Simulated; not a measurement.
in.yaml

```yaml
crystal:
  periodic: [false, false, false]
  atoms:
    - {symbol: Cl, position_ang: [0.000000, -0.224282, 1.993212]}
    - {symbol: C, position_ang: [0.000000, 0.873891, 0.661996]}
    - {symbol: Ga, position_ang: [0.000000, -0.064009, -1.142342]}
    - {symbol: H, position_ang: [0.000000, 1.903187, 1.023017]}
basis:
  gaussian: {orbitals: cc-pVDZ}
total_charge: 1
magnetization: {spin_polarized: false}
correlation: {method: bccd, electrons: outside_noble_gas}
scf: {lower_state_search: off}
output: {forces: true}
```

```sh
$ dft run in.yaml --threads 1 --pin off --events-out ev --progress --plain --max-ram 2393MiB
```

Log:

```
these checks for a lower state are left out or cut short: starts, cluster_reference, orbital_swaps, neighbouring_geometries, increment
697 factors; integrals over basis functions are off by at most 1.2e-3 eV
mean field evaluation 1: about -65863.2718 eV, gradient 4.0e1 eV
mean field evaluation 2: about -65863.3395 eV, gradient 3.9e1 eV
mean field evaluation 4: about -65869.8885 eV, gradient 3.7e0 eV
mean field evaluation 8: about -65870.0294 eV, gradient 6.3e-1 eV
mean field evaluation 16: about -65870.0387 eV, gradient 4.1e-2 eV
mean field evaluation 32: about -65873.9804 eV, gradient 7.8e-1 eV
mean field -65873.99273597 eV, -2420.8245820511 hartree, gradient 2.4e-6 eV, S^2 0.000000; 1 other end points of the search recorded, 0 dependent functions left out; unrestricted orbitals would lower it
20 core orbitals not correlated: weight in the atoms' cores, before any rotation towards them, 0.853 or more for the frozen orbitals, at most 0.149 for the correlated occupied ones
reference -65873.99273597 eV, -2420.8245820511 hartree; 7, 7 occupied and 37, 37 virtual orbitals, 697 factors
second order -7.81561199 eV of doubles, -0.00000000 eV of singles
cycle   1  -8.41306531 eV  change   -6.0e-1 eV  update   1.1e-1
cycle   2  -8.74495801 eV  change   -3.3e-1 eV  update   4.5e-2
cycle   3  -8.88567410 eV  change   -1.4e-1 eV  update   3.4e-2
cycle   4  -8.87105250 eV  change    1.5e-2 eV  update   1.2e-2
cycle   5  -8.85863865 eV  change    1.2e-2 eV  update   5.6e-3
cycle   6  -8.85735000 eV  change    1.3e-3 eV  update   2.1e-3
cycle   7  -8.85600463 eV  change    1.3e-3 eV  update   5.0e-4
cycle   8  -8.85607221 eV  change   -6.8e-5 eV  update   1.8e-4
cycle   9  -8.85611005 eV  change   -3.8e-5 eV  update   5.8e-5
cycle  10  -8.85606364 eV  change    4.6e-5 eV  update   2.4e-5
cycle  11  -8.85607348 eV  change   -9.8e-6 eV  update   9.2e-6
cycle  12  -8.85607414 eV  change   -6.6e-7 eV  update   3.6e-6
cycle  13  -8.85607570 eV  change   -1.6e-6 eV  update   1.6e-6
cycle  14  -8.85607714 eV  change   -1.4e-6 eV  update   5.7e-7
the calculation of the forces begins
Total energy: -65882.84881311 eV, -2421.1500368830 hartree
Atom 0 at     0.000000    -0.224282     1.993212 Å, force     0.000000     1.470532    -1.599001 eV/Å
Atom 1 at     0.000000     0.873891     0.661996 Å, force     0.000000    -0.617273     4.169909 eV/Å
Atom 2 at     0.000000    -0.064009    -1.142342 Å, force     0.000000    -1.510172    -2.953372 eV/Å
Atom 3 at     0.000000     1.903187     1.023017 Å, force     0.000000     0.656914     0.382464 eV/Å
Dipole moment:    -0.000000     0.450523     0.358826 e Å
Checks for a lower state left out: starts, cluster_reference, orbital_swaps, neighbouring_geometries, increment
```

Forces (eV/Å):
```
Cl   0.000  1.471 -1.599
C    0.000 -0.617  4.170
Ga   0.000 -1.510 -2.953
H    0.000  0.657  0.382
```

Ran on 1 thread of Arm Neoverse V2, shared host: 3.5 s wall, 0.27 GiB peak host memory.
